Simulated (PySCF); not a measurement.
# CH3···C2H4···CH3: magnetic exchange, part 2 of 2

PySCF 2.14.0. Atoms count from 0. The steps go on from the part before.

### Step 5. Magnetic exchange: CASSCF and SC-NEVPT2/def2-SVP (4,4)

What the job is given:

```
{"job": {"kind": "cas", "basis": "def2-SVP", "active": "natural", "max": 4, "thr": 0.008, "zfs": false}, "charge": 0, "high_spin_multiplicity": 3, "spin_sites": [[[0, 1, 2, 3], 1], [[4, 5, 6, 7], 1]]}
C     -0.000000    -0.000000    -2.660700
H      0.651900    -0.845100    -2.661000
H      0.406000     0.987200    -2.661000
H     -1.058100    -0.141900    -2.661000
C     -0.000000    -0.000000     2.660700
H      0.461100     0.845100     2.199900
H      0.287200    -0.987200     2.373800
H     -0.748000     0.141900     3.409100
C      0.658100     0.000200     0.000400
C     -0.658200     0.000200     0.000200
H      1.228900    -0.914100     0.000600
H      1.229700     0.913800    -0.000900
H     -1.229700     0.913900     0.000600
H     -1.229000    -0.914000    -0.000800
```

With the program's defaults for keys left out, this is: CASSCF and SC-NEVPT2/def2-SVP spin states, gas phase.

Log:

```text
start orbitals: natural orbitals of the high-spin HF determinant (not converged)
active space: 4 electrons in 4 orbitals, 15 closed; orbitals optimised for multiplicities 3 1
macro   0  E = -157.0177404776  dE =  0.000e+00  |g| = 7.409e-02
macro   1  E = -157.0204563501  dE = -2.716e-03  |g| = 3.037e-02
macro   2  E = -157.0207450637  dE = -2.887e-04  |g| = 7.652e-03
macro   3  E = -157.0207615629  dE = -1.650e-05  |g| = 2.638e-03
macro   4  E = -157.0207634215  dE = -1.859e-06  |g| = 6.261e-04
macro   5  E = -157.0207636129  dE = -1.913e-07  |g| = 3.046e-04
macro   6  E = -157.0207637591  dE = -1.463e-07  |g| = 2.957e-04
macro   7  E = -157.0207637948  dE = -3.566e-08  |g| = 1.857e-04
CASSCF converged, mean energy = -157.0207637948
2S+1 = 3  root 0  E(CAS) = -157.01988840  E(NEVPT2) = -157.54642476  occupations 1.909 1.000 0.996 0.095
2S+1 = 1  root 0  E(CAS) = -157.02163919  E(NEVPT2) = -157.54899940  occupations 1.910 1.136 0.860 0.094
```

Run time: 1.1 s. Hardware: 1 thread of Arm Neoverse V1, shared host; peak memory 0.45 GiB.

In short:

| quantity | value |
| --- | --- |
| J (CASSCF) | -192 cm⁻¹ |
| J (NEVPT2) | -283 cm⁻¹ |
| low less high spin (NEVPT2) | -1.6 kcal/mol |
| diradical index y0 | 0.86 |

### Step 6. Magnetic exchange: CASSCF and SC-NEVPT2/pcseg-1 (2,2) in tetrahydrofuran

Settings changed since step 5:

```diff
@@ -1,2 +1,2 @@
-{"job": {"kind": "cas", "basis": "def2-SVP", "active": "natural", "max": 4, "thr": 0.008, "zfs": false}, "charge": 0, "high_spin_multiplicity": 3, "spin_sites": [[[0, 1, 2, 3], 1], [[4, 5, 6, 7], 1]]}
+{"job": {"kind": "cas", "basis": "pcseg-1", "active": "magnetic", "zfs": true, "solvent": "tetrahydrofuran", "x2c": false}, "charge": 0, "high_spin_multiplicity": 3, "spin_sites": [[[0, 1, 2, 3], 1], [[4, 5, 6, 7], 1]]}
 C     -0.000000    -0.000000    -2.660700
```

Level: CASSCF and SC-NEVPT2/pcseg-1 spin states, IEF-PCM tetrahydrofuran.

Log:

```text
start orbitals: natural orbitals of the high-spin HF determinant (converged)
active space: 2 electrons in 2 orbitals, 16 closed; orbitals optimised for multiplicities 3 1
macro   0  E = -157.0672856544  dE =  0.000e+00  |g| = 8.149e-02
macro   1  E = -157.0703277997  dE = -3.042e-03  |g| = 2.679e-02
macro   2  E = -157.0707662017  dE = -4.384e-04  |g| = 1.037e-02
macro   3  E = -157.0707888624  dE = -2.266e-05  |g| = 5.050e-03
macro   4  E = -157.0707954716  dE = -6.609e-06  |g| = 1.261e-03
macro   5  E = -157.0707959057  dE = -4.341e-07  |g| = 5.438e-04
macro   6  E = -157.0707959734  dE = -6.769e-08  |g| = 1.746e-04
CASSCF converged, mean energy = -157.0707959734
2S+1 = 3  root 0  E(CAS) = -157.06951200  E(NEVPT2) = -157.62162456  occupations 1.000 1.000
2S+1 = 1  root 0  E(CAS) = -157.07207995  E(NEVPT2) = -157.62456002  occupations 1.170 0.830
2S+1 = 1  root 1  E(CAS) = -156.66891901  E(NEVPT2) = -157.35378874  occupations 1.993 0.007
2S+1 = 1  root 2  E(CAS) = -156.63802673  E(NEVPT2) = -157.43128708  occupations 1.994 0.006
D(spin-spin) = -0.0279 cm-1, E/D = 0.032
D(spin-orbit) = 0.0000 cm-1, D(total) = -0.0279 cm-1, E/D = 0.032
```

Wall time 4.3 s (1 thread of Arm Neoverse V1, shared host); peak memory 0.45 GiB.

The solvent's field is frozen at that of the high-spin determinant; only differences between these total energies have meaning.

In short:

| quantity | value |
| --- | --- |
| J (CASSCF) | -282 cm⁻¹ |
| J (NEVPT2) | -322 cm⁻¹ |
| low less high spin (NEVPT2) | -1.8 kcal/mol |
| diradical index y0 | 0.83 |
| zero-field D | -0.028 cm⁻¹ |

### Step 7. Magnetic exchange: HF/def2-SVP, X2C

Settings changed since step 6:

```diff
@@ -1,2 +1,2 @@
-{"job": {"kind": "cas", "basis": "pcseg-1", "active": "magnetic", "zfs": true, "solvent": "tetrahydrofuran", "x2c": false}, "charge": 0, "high_spin_multiplicity": 3, "spin_sites": [[[0, 1, 2, 3], 1], [[4, 5, 6, 7], 1]]}
+{"job": {"kind": "bs", "xc": "HF", "basis": "def2-SVP", "rks": true, "x2c": true}, "charge": 0, "high_spin_multiplicity": 3, "spin_sites": [[[0, 1, 2, 3], 1], [[4, 5, 6, 7], 1]]}
 C     -0.000000    -0.000000    -2.660700
```

Level: HF/def2-SVP high-spin, broken-symmetry and restricted single points, scalar X2C, gas phase.

Log:

```text
high-spin state, multiplicity 3
final grid: 98552 points
cycle   1  E = -156.9831734464  dE = -7.212e-02  |g| = 2.641e-01  |ddm| = 2.282e+00
cycle   2  E = -157.0446124955  dE = -6.144e-02  |g| = 8.467e-02  |ddm| = 3.313e-01
cycle   3  E = -157.0523706431  dE = -7.758e-03  |g| = 3.068e-02  |ddm| = 1.397e-01
cycle   4  E = -157.0534840844  dE = -1.113e-03  |g| = 1.476e-02  |ddm| = 4.211e-02
cycle   5  E = -157.0539644826  dE = -4.804e-04  |g| = 7.243e-03  |ddm| = 3.741e-02
cycle   6  E = -157.0541419922  dE = -1.775e-04  |g| = 5.457e-03  |ddm| = 2.049e-02
cycle   7  E = -157.0542580738  dE = -1.161e-04  |g| = 5.300e-03  |ddm| = 1.410e-02
cycle   8  E = -157.0543300888  dE = -7.201e-05  |g| = 5.296e-03  |ddm| = 8.665e-03
cycle   9  E = -157.0543135753  dE =  1.651e-05  |g| = 5.288e-03  |ddm| = 1.980e-03
cycle  10  E = -157.0535904471  dE =  7.231e-04  |g| = 4.509e-03  |ddm| = 9.321e-02
[... 15 cycles left out ...]
cycle  26  E = -157.0525738138  dE =  1.377e-04  |g| = 3.142e-03  |ddm| = 3.808e-02
cycle  27  E = -157.0505453285  dE =  2.028e-03  |g| = 1.236e-02  |ddm| = 2.792e-01
cycle  28  E = -157.0521506413  dE = -1.605e-03  |g| = 3.655e-03  |ddm| = 1.707e-01
cycle  29  E = -157.0517614649  dE =  3.892e-04  |g| = 5.622e-03  |ddm| = 6.410e-02
cycle  30  E = -157.0520780481  dE = -3.166e-04  |g| = 3.936e-03  |ddm| = 4.978e-02
cycle  31  E = -157.0523779611  dE = -2.999e-04  |g| = 2.685e-03  |ddm| = 6.798e-02
cycle  32  E = -157.0523298332  dE =  4.813e-05  |g| = 2.819e-03  |ddm| = 1.257e-02
cycle  33  E = -157.0523254220  dE =  4.411e-06  |g| = 2.847e-03  |ddm| = 1.130e-03
cycle  34  E = -157.0525796530  dE = -2.542e-04  |g| = 2.509e-03  |ddm| = 7.044e-02
cycle  35  E = -157.0521871730  dE =  3.925e-04  |g| = 3.401e-03  |ddm| = 1.028e-01
SCF not converged, last energy = -157.0521871730
restart with level shift 0.3
final grid: 98552 points
cycle   1  E = -157.0522059111  dE = -1.874e-05  |g| = 2.856e-03  |ddm| = 4.326e-03
cycle   2  E = -157.0522222842  dE = -1.637e-05  |g| = 2.748e-03  |ddm| = 3.640e-03
cycle   3  E = -157.0522536027  dE = -3.132e-05  |g| = 2.583e-03  |ddm| = 7.055e-03
cycle   4  E = -157.0523060024  dE = -5.240e-05  |g| = 2.396e-03  |ddm| = 1.246e-02
cycle   5  E = -157.0523438058  dE = -3.780e-05  |g| = 2.299e-03  |ddm| = 9.552e-03
cycle   6  E = -157.0525365114  dE = -1.927e-04  |g| = 3.579e-03  |ddm| = 5.549e-02
cycle   7  E = -157.0525756630  dE = -3.915e-05  |g| = 2.249e-03  |ddm| = 1.073e-02
cycle   8  E = -157.0525804274  dE = -4.764e-06  |g| = 2.191e-03  |ddm| = 2.665e-03
cycle   9  E = -157.0527121501  dE = -1.317e-04  |g| = 2.907e-03  |ddm| = 3.701e-02
cycle  10  E = -157.0525948780  dE =  1.173e-04  |g| = 3.147e-03  |ddm| = 3.193e-02
...
cycle  60  E = -157.0522647306  dE =  7.874e-04  |g| = 1.123e-02  |ddm| = 1.706e-01
cycle  61  E = -157.0522341454  dE =  3.059e-05  |g| = 5.562e-03  |ddm| = 3.453e-02
cycle  62  E = -157.0526189568  dE = -3.848e-04  |g| = 5.486e-03  |ddm| = 1.026e-01
cycle  63  E = -157.0526291723  dE = -1.022e-05  |g| = 2.808e-03  |ddm| = 8.802e-03
cycle  64  E = -157.0522293892  dE =  3.998e-04  |g| = 7.337e-03  |ddm| = 9.706e-02
cycle  65  E = -157.0523486685  dE = -1.193e-04  |g| = 3.200e-03  |ddm| = 2.175e-02
cycle  66  E = -157.0521862410  dE =  1.624e-04  |g| = 4.835e-03  |ddm| = 3.628e-02
cycle  67  E = -157.0522693237  dE = -8.308e-05  |g| = 3.373e-03  |ddm| = 1.688e-02
cycle  68  E = -157.0531207450  dE = -8.514e-04  |g| = 1.398e-02  |ddm| = 2.387e-01
cycle  69  E = -157.0535430991  dE = -4.224e-04  |g| = 7.203e-03  |ddm| = 5.026e-02
cycle  70  E = -157.0530606595  dE =  4.824e-04  |g| = 6.161e-03  |ddm| = 8.126e-02
SCF not converged, last energy = -157.0530606595

broken-symmetry state, M_S = 0, start: spins of the second site flipped
final grid: 98552 points
cycle   1  E = -157.0527859636  dE = -8.227e-03  |g| = 3.499e-02  |ddm| = 1.219e-01
cycle   2  E = -157.0540444772  dE = -1.259e-03  |g| = 1.813e-02  |ddm| = 4.833e-02
cycle   3  E = -157.0546296007  dE = -5.851e-04  |g| = 8.205e-03  |ddm| = 4.114e-02
cycle   4  E = -157.0548486022  dE = -2.190e-04  |g| = 4.868e-03  |ddm| = 2.636e-02
cycle   5  E = -157.0549225733  dE = -7.397e-05  |g| = 4.668e-03  |ddm| = 1.013e-02
cycle   6  E = -157.0549830885  dE = -6.052e-05  |g| = 4.700e-03  |ddm| = 8.099e-03
cycle   7  E = -157.0549019744  dE =  8.111e-05  |g| = 4.619e-03  |ddm| = 1.090e-02
cycle   8  E = -157.0538007364  dE =  1.101e-03  |g| = 3.974e-03  |ddm| = 1.909e-01
cycle   9  E = -157.0536283931  dE =  1.723e-04  |g| = 3.865e-03  |ddm| = 4.127e-02
cycle  10  E = -157.0532392370  dE =  3.892e-04  |g| = 4.068e-03  |ddm| = 8.753e-02
[... 15 cycles left out ...]
cycle  26  E = -157.0532542301  dE = -4.804e-04  |g| = 3.823e-03  |ddm| = 7.454e-02
cycle  27  E = -157.0531250213  dE =  1.292e-04  |g| = 4.342e-03  |ddm| = 2.359e-02
cycle  28  E = -157.0528035589  dE =  3.215e-04  |g| = 5.838e-03  |ddm| = 4.745e-02
cycle  29  E = -157.0528578065  dE = -5.425e-05  |g| = 5.560e-03  |ddm| = 7.058e-03
cycle  30  E = -157.0528078755  dE =  4.993e-05  |g| = 5.809e-03  |ddm| = 6.514e-03
cycle  31  E = -157.0537475687  dE = -9.397e-04  |g| = 2.863e-03  |ddm| = 1.823e-01
cycle  32  E = -157.0527783467  dE =  9.692e-04  |g| = 5.701e-03  |ddm| = 1.863e-01
cycle  33  E = -157.0526407708  dE =  1.376e-04  |g| = 6.378e-03  |ddm| = 1.628e-02
cycle  34  E = -157.0531342447  dE = -4.935e-04  |g| = 4.046e-03  |ddm| = 6.858e-02
cycle  35  E = -157.0531985119  dE = -6.427e-05  |g| = 3.786e-03  |ddm| = 1.146e-02
SCF not converged, last energy = -157.0531985119
restart with level shift 0.3
final grid: 98552 points
cycle   1  E = -157.0518293895  dE = -7.270e-03  |g| = 4.376e-02  |ddm| = 9.111e-02
cycle   2  E = -157.0535480012  dE = -1.719e-03  |g| = 2.407e-02  |ddm| = 4.977e-02
cycle   3  E = -157.0543778597  dE = -8.299e-04  |g| = 1.161e-02  |ddm| = 4.282e-02
cycle   4  E = -157.0546909608  dE = -3.131e-04  |g| = 5.562e-03  |ddm| = 2.924e-02
cycle   5  E = -157.0547923904  dE = -1.014e-04  |g| = 4.454e-03  |ddm| = 1.463e-02
cycle   6  E = -157.0548561240  dE = -6.373e-05  |g| = 4.325e-03  |ddm| = 9.510e-03
cycle   7  E = -157.0548946297  dE = -3.851e-05  |g| = 4.377e-03  |ddm| = 5.582e-03
cycle   8  E = -157.0548636951  dE =  3.093e-05  |g| = 4.435e-03  |ddm| = 4.227e-03
cycle   9  E = -157.0546375891  dE =  2.261e-04  |g| = 4.896e-03  |ddm| = 3.101e-02
cycle  10  E = -157.0545581615  dE =  7.943e-05  |g| = 4.386e-03  |ddm| = 1.257e-02
...
cycle  60  E = -157.0538557052  dE = -4.727e-05  |g| = 3.385e-03  |ddm| = 1.104e-02
cycle  61  E = -157.0543375150  dE = -4.818e-04  |g| = 6.929e-03  |ddm| = 9.907e-02
cycle  62  E = -157.0536512329  dE =  6.863e-04  |g| = 8.309e-03  |ddm| = 1.349e-01
cycle  63  E = -157.0536615463  dE = -1.031e-05  |g| = 4.156e-03  |ddm| = 1.378e-02
cycle  64  E = -157.0535205067  dE =  1.410e-04  |g| = 4.636e-03  |ddm| = 3.312e-02
cycle  65  E = -157.0533079511  dE =  2.126e-04  |g| = 5.773e-03  |ddm| = 4.551e-02
cycle  66  E = -157.0538318200  dE = -5.239e-04  |g| = 6.907e-03  |ddm| = 1.239e-01
cycle  67  E = -157.0541284685  dE = -2.966e-04  |g| = 5.497e-03  |ddm| = 5.917e-02
cycle  68  E = -157.0539630974  dE =  1.654e-04  |g| = 4.026e-03  |ddm| = 3.672e-02
cycle  69  E = -157.0539783791  dE = -1.528e-05  |g| = 3.494e-03  |ddm| = 3.162e-03
cycle  70  E = -157.0539942281  dE = -1.585e-05  |g| = 3.658e-03  |ddm| = 3.517e-03
SCF not converged, last energy = -157.0539942281

<S^2> high spin = 2.0276, broken symmetry = 1.0303
E(HS) - E(BS) = 204.89 cm-1
J_noodleman = -204.89 cm-1
J_unprojected = -102.45 cm-1
J_yamaguchi = -205.44 cm-1

restricted closed-shell singlet
final grid: 98552 points
cycle   1  E = -156.7102774924  dE =  1.170e-01  |g| = 7.085e-01  |ddm| = 1.119e+00
cycle   2  E = -156.4667473105  dE =  2.435e-01  |g| = 1.081e+00  |ddm| = 1.815e+00
cycle   3  E = -156.8963196232  dE = -4.296e-01  |g| = 8.766e-02  |ddm| = 1.181e+00
cycle   4  E = -156.9015137399  dE = -5.194e-03  |g| = 3.465e-02  |ddm| = 1.646e-01
cycle   5  E = -156.9029293347  dE = -1.416e-03  |g| = 1.671e-02  |ddm| = 9.550e-02
cycle   6  E = -156.9032577975  dE = -3.285e-04  |g| = 4.017e-03  |ddm| = 6.313e-02
cycle   7  E = -156.9032816257  dE = -2.383e-05  |g| = 1.882e-03  |ddm| = 1.713e-02
cycle   8  E = -156.9032851457  dE = -3.520e-06  |g| = 9.841e-04  |ddm| = 7.084e-03
cycle   9  E = -156.9032859230  dE = -7.773e-07  |g| = 3.452e-04  |ddm| = 3.228e-03
cycle  10  E = -156.9032860524  dE = -1.294e-07  |g| = 9.201e-05  |ddm| = 1.554e-03
cycle  11  E = -156.9032860601  dE = -7.658e-09  |g| = 3.449e-05  |ddm| = 2.785e-04
converged SCF energy = -156.9032860601
```

Run time: 15 s. Hardware: 1 thread of Arm Neoverse V1, shared host; peak memory 0.45 GiB.

Diagnosis: the SCF of the high-spin and the broken-symmetry state did not converge, so J is no result here.

### Step 8. The levels compared

J for H = −2J S1·S2; the gap is low spin less high spin (projected; unprojected where the broken-symmetry state collapsed; or NEVPT2):

| step | level | geometry | J (cm⁻¹) | gap (kcal/mol) | time |
| --- | --- | --- | --- | --- | --- |
| 2 | CASSCF and SC-NEVPT2/def2-SVP (2,2) | one | -285 | -1.6 | 9 s |
| 4 | r2SCAN/def2-SVP | one | -534 | -3.1 | 2 min |
| 5 | CASSCF and SC-NEVPT2/def2-SVP (4,4) | one | -283 | -1.6 | 1.1 s |
| 6 | CASSCF and SC-NEVPT2/pcseg-1 (2,2) in tetrahydrofuran | one | -322 | -1.8 | 4.3 s |

CASSCF times leave out a start SCF that an earlier step had already made.

### Step 9. Summary of results

The summary covers parts 1 to 2.

```
                                                                 quantity                                                                      value
                 J (CASSCF) (step 2, CASSCF and SC-NEVPT2/def2-SVP (2,2))                                                                  -249 cm⁻¹
                 J (NEVPT2) (step 2, CASSCF and SC-NEVPT2/def2-SVP (2,2))                                                                  -285 cm⁻¹
low less high spin (NEVPT2) (step 2, CASSCF and SC-NEVPT2/def2-SVP (2,2))                                                              -1.6 kcal/mol
         diradical index y0 (step 2, CASSCF and SC-NEVPT2/def2-SVP (2,2))                                                                       0.84
                                                                        J  -534 (r2SCAN/def2-SVP) to -283 cm⁻¹ (CASSCF and SC-NEVPT2/def2-SVP (4,4))
                                                                     runs                                         2 failed, 0 ended on unsound input
```

The levels with a meaningful J put the low-spin state lower (antiferromagnetic coupling), from -534 to -283 cm⁻¹.
